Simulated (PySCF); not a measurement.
C4HFN (charge -1).
Structure used (PBE0-D3(BJ)/def2-SVP), in Å, numbered top down from 1:
```xyz
7
C4HFN angstrom
C      1.984    0.013    0.383
C      0.761   -0.174    0.138
C     -0.584   -0.373    0.028
F     -1.090   -1.665    0.023
C     -1.550    0.631   -0.102
N     -2.367    1.466   -0.218
H      2.846    0.109   -0.278
```

Computed with PBE0-D3(BJ)/def2-SVP geometry optimisation, gas phase in PySCF 2.14.0.

Take the most abundant isotopes and a rigid rotor. 

Problem. What are A, B and C (MHz)?

Solution. Ia = 79.70, Ib = 185.10, Ic = 263.72 u·Å²; 505379 MHz·u·Å²/I gives A = 6341, B = 2730, C = 1916 MHz.

Problem. What kind of rotor is it?

Solution. An asymmetric top; Ray's κ = -0.632.

Problem. What does the inertial defect say?

Solution. Not planar: Δ = Ic − Ia − Ib = -1.08 u·Å². For a rigid frame Δ = −2 Σ m c², so Σ m c² = 0.54 u·Å² lies off the ab plane: 0.43 from hydrogen and 0.11 from heavier atoms. The atom farthest from that plane is 0.66 Å away.

Problem. Give the other two planar moments, Paa and Pbb, and the rms extents of the mass along the axes.

Solution. Paa = Σ m a² = (Ib + Ic − Ia)/2 = 184.56 and Pbb = Σ m b² = (Ia + Ic − Ib)/2 = 79.16 u·Å². With the mass M = 82.01 u, the rms extents √(P/M) along a, b and c are 1.50, 0.98, 0.08 Å.

Problem. Predict some low-J microwave lines.

Solution. The dipole components (about the centre of mass, as the species is charged) are |μa| = 0.29 D, |μb| = 1.86 D, |μc| = 1.12 D. Intensities carry the squares of the components, which stand as 0.02 : 1.00 : 0.36 (a : b : c). Some lines, for components of 0.1 D or more:

```tsv
type	branch	J(Ka,Kc)	MHz	lower level (cm⁻¹)
c	Q	2(1,2) ← 2(0,2)	2920	0.461
b	Q	1(1,0) ← 1(0,1)	4425	0.155
a	R	1(0,1) ← 0(0,0)	4647	0.000
b	Q	2(1,1) ← 2(0,2)	5362	0.461
b	R	2(0,2) ← 1(1,1)	5559	0.275
b	R	1(1,1) ← 0(0,0)	8258	0.000
a	R	2(1,2) ← 1(1,1)	8479	0.275
a	R	2(1,1) ← 1(1,0)	10107	0.303
c	Q	2(2,1) ← 2(1,1)	10833	0.640
c	R	2(2,1) ← 1(1,1)	21754	0.275
```

No frequency check. The geometry's basis has no diffuse functions, a weakness for an anion. Constants of a rigid frame at the computed geometry: no zero-point averaging, no centrifugal distortion. Quadrupole hyperfine structure (14N) is left out.

The run took 20 s on an Arm Neoverse V2 with one thread, no GPU, on a shared host. These figures are those of the optimisation.
